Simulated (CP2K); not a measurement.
**CH5AlO (SMILES [CH3][AlH][OH]): PM3**

What is the energy change on altering one bond length of CH5AlO at PM3? 

Program for the calculation: CP2K 2026.2.

1 further run of the same task is left out (set aside as unsound or not needed).

**1. The molecule**

CH5AlO: 8 atoms, total charge 0, spin state singlet. SMILES: `[CH3][AlH][OH]`. The coordinates come from a PBE0-D4/def2-TZVP relaxation. This is one conformer, not always the lowest.

Bond lengths: C1–Al2 1.941 Å, Al2–O3 1.701 Å, C1–H4 1.095 Å, C1–H5 1.092 Å, C1–H6 1.095 Å, Al2–H7 1.589 Å, O3–H8 0.956 Å. Angles: C1–Al2–O3 117.6°, C1–Al2–H7 124.2°, O3–Al2–H7 118.3°, Al2–C1–H4 111.0°, Al2–C1–H5 111.9°, Al2–C1–H6 111.2°, Al2–O3–H8 122.5°, H4–C1–H5 107.9°, H4–C1–H6 106.4°, H5–C1–H6 108.2°.

**2. The energy at PM3**

Contents of molecule.xyz:

```xyz
8

C     -0.777900     0.982200    -0.070900
Al     0.579700    -0.394200    -0.239900
O      0.544600    -1.676400     0.876800
H     -0.325100     1.954500     0.149300
H     -1.491400     0.755400     0.724300
H     -1.335700     1.105000    -1.004800
H      1.716800    -0.394500    -1.350200
H      1.181200    -2.389100     0.859500
```

Contents of molecule.inp:

```
&GLOBAL
    PROJECT_NAME molecule
    RUN_TYPE ENERGY
    PRINT_LEVEL MEDIUM
&END

&FORCE_EVAL
    METHOD QS
    &DFT
        ! Quickstep
        &QS
            METHOD PM3
            EPS_DEFAULT 1.0E-10
            &SE
                &COULOMB
                    CUTOFF [angstrom] 50
                    RC_RANGE [angstrom] 0
                &END
                &EXCHANGE
                    CUTOFF [angstrom] 50
                    RC_RANGE [angstrom] 0
                &END
            &END
        &END
        &POISSON
            PERIODIC NONE
            POISSON_SOLVER ANALYTIC
        &END
        &SCF
            SCF_GUESS ATOMIC
            EPS_SCF 1.0E-07
            MAX_SCF 80
            ADDED_MOS 2
            &DIAGONALIZATION
                ALGORITHM STANDARD
            &END
            &MIXING
                METHOD DIRECT_P_MIXING
                ALPHA 0.4
            &END
        &END
        &PRINT
            &MOMENTS
                PERIODIC F
                REFERENCE COM
                MAX_MOMENT 1
            &END
            &MO ON
                ENERGIES T
                OCCUPATION_NUMBERS T
                NDIGITS 6
                &EACH
                    QS_SCF 0
                &END
                ADD_LAST NUMERIC
            &END
            &HIRSHFELD OFF
            &END
        &END
    &END
    ! atoms, cell and kinds
    &SUBSYS
        ! vacuum box
        &CELL
            ABC 15.2 16.3 14.2
            PERIODIC NONE
        &END
        &TOPOLOGY
            COORD_FILE_NAME molecule.xyz
            COORD_FILE_FORMAT XYZ
            &CENTER_COORDINATES
            &END
        &END
    &END
&END
```

Started as:

```console
$ OMP_NUM_THREADS=1 cp2k.psmp -i molecule.inp > molecule.out 2>&1
```

Log, shortened:

```text
CP2K| version string:                                       CP2K version 2026.2
[...]
 GLOBAL| Method name                                                        CP2K
[...]
 GLOBAL| Run type                                                         ENERGY
[...]
                             - Atoms:                                          8
[...]
                             - Spherical basis functions:                     17
[...]
 Number of electrons:                                                         18
[...]
     1 P_Mix/Diag. 0.40E+00    0.0     0.81018388       -15.5994571412 -1.56E+01
[...]
    22 DIIS/Diag.  0.39E-07    0.0     0.00000006       -19.8313049743  3.55E-15
  *** SCF run converged in    22 steps ***
  Core-core repulsion energy [eV]:                            726.56587153837359
  Core Hamiltonian energy [eV]:                              -848.43127286514209
  Two-electron integral energy [eV]:                         -835.54370140970900
  Electronic energy [eV]:                                   -1266.20312356999648
  Total energy [eV]:                                         -539.63725203162312
  Atomic reference energy [eV]:                               537.54049943934933
  Heat of formation [kcal/mol]:                               -48.35226727672953
[...]
 SE_DIPOLE| Moment [Debye]         -0.63500377       0.30985967       0.34336025
 SE_DIPOLE| Derivative [a.u.]       0.00000000       0.00000000       0.00000000
 ENERGY| Total FORCE_EVAL ( QS ) energy [hartree]            -19.831304974282048
[...]
```

It took 0.22 s on 1 thread of Arm Neoverse V2, shared host.

**3. The distorted shape at the same level**

Contents of molecule.xyz:

```xyz
8

C     -0.845830     0.836333    -0.103935
Al     0.511770    -0.540067    -0.272935
O      0.476670    -1.822267     0.843765
H     -0.325100     1.954500     0.149300
H     -1.559330     0.609533     0.691265
H     -1.403630     0.959133    -1.037835
H      1.648870    -0.540367    -1.383235
H      1.113270    -2.534967     0.826465
```

Contents of mol.inp:

```
&GLOBAL
   PROJECT_NAME mol
   RUN_TYPE ENERGY
   PRINT_LEVEL MEDIUM
&END GLOBAL

&FORCE_EVAL
   METHOD Quickstep
   &DFT
      &QS
         METHOD PM3
         EPS_DEFAULT 1.0E-10
         &SE
            &COULOMB
               CUTOFF [angstrom] 50
               RC_RANGE [angstrom] 0
            &END COULOMB
            &EXCHANGE
               CUTOFF [angstrom] 50
               RC_RANGE [angstrom] 0
            &END EXCHANGE
         &END SE
      &END QS
      &POISSON
         PERIODIC NONE
         POISSON_SOLVER ANALYTIC
      &END POISSON
      &SCF
         SCF_GUESS ATOMIC
         EPS_SCF 1.0E-07
         MAX_SCF 80
         ADDED_MOS 2
         &DIAGONALIZATION
            ALGORITHM STANDARD
         &END DIAGONALIZATION
         &MIXING
            METHOD DIRECT_P_MIXING
            ALPHA 0.4
         &END MIXING
      &END SCF
      &PRINT
         &MOMENTS
            PERIODIC F
            REFERENCE COM
            MAX_MOMENT 1
         &END MOMENTS
         &MO ON
            ENERGIES T
            OCCUPATION_NUMBERS T
            NDIGITS 6
            &EACH
               QS_SCF 0
            &END EACH
            ADD_LAST NUMERIC
         &END MO
         &HIRSHFELD OFF
         &END HIRSHFELD
      &END PRINT
   &END DFT
   &SUBSYS
      &CELL
         ABC 15.2 16.5 14.2
         PERIODIC NONE
      &END CELL
      &TOPOLOGY
         COORD_FILE_NAME molecule.xyz
         COORD_FILE_FORMAT XYZ
         &CENTER_COORDINATES
         &END CENTER_COORDINATES
      &END TOPOLOGY
   &END SUBSYS
&END FORCE_EVAL
```

Started as:

```console
$ OMP_NUM_THREADS=1 cp2k.psmp mol.inp > mol.out
```

Log, shortened:

```text
CP2K| version string:                                       CP2K version 2026.2
[...]
 GLOBAL| Method name                                                        CP2K
[...]
 GLOBAL| Run type                                                         ENERGY
[...]
                             - Atoms:                                          8
[...]
                             - Spherical basis functions:                     17
[...]
 Number of electrons:                                                         18
[...]
     1 P_Mix/Diag. 0.40E+00    0.0     0.82321785       -15.6456293859 -1.56E+01
[...]
    22 DIIS/Diag.  0.43E-07    0.0     0.00000005       -19.8179361628 -7.82E-14
  *** SCF run converged in    22 steps ***
  Core-core repulsion energy [eV]:                            720.73306845582806
  Core Hamiltonian energy [eV]:                              -847.18912863827472
  Two-electron integral energy [eV]:                         -825.63481597503801
  Electronic energy [eV]:                                   -1260.00653662579384
  Total energy [eV]:                                         -539.27346816996578
  Atomic reference energy [eV]:                               537.54049943934933
  Heat of formation [kcal/mol]:                               -39.96321146984413
[...]
 SE_DIPOLE| Moment [Debye]         -0.61472735       0.29738435       0.34667777
 SE_DIPOLE| Derivative [a.u.]       0.00000000       0.00000000       0.00000000
 ENERGY| Total FORCE_EVAL ( QS ) energy [hartree]            -19.817936162773783
[...]
```

Run time: 0.22 s. Hardware: 1 thread of Arm Neoverse V2, shared host.

**4. Results**

Level: PM3.

```
                                                         quantity           value
                                        first shape: total energy    -19.83130 Eh
                                       first shape: dipole moment          0.79 D
                                         first shape: HOMO energy       -10.38 eV
                                         first shape: LUMO energy        -1.44 eV
                                       first shape: HOMO–LUMO gap         8.93 eV
                                   first shape: heat of formation  -48.4 kcal/mol
                                    distorted shape: total energy    -19.81794 Eh
                                   distorted shape: dipole moment          0.77 D
                                     distorted shape: HOMO energy       -10.37 eV
                                     distorted shape: LUMO energy        -1.44 eV
                                   distorted shape: HOMO–LUMO gap         8.92 eV
                               distorted shape: heat of formation  -40.0 kcal/mol
energy change with the C1–H4 bond stretched from 1.095 to 1.259 Å        0.364 eV
```

What this shows: With the C1–H4 bond stretched from 1.095 to 1.259 Å the energy rises by 0.36 eV (35.1 kJ/mol). The first shape isn't relaxed at this level, so the change isn't measured from a minimum.
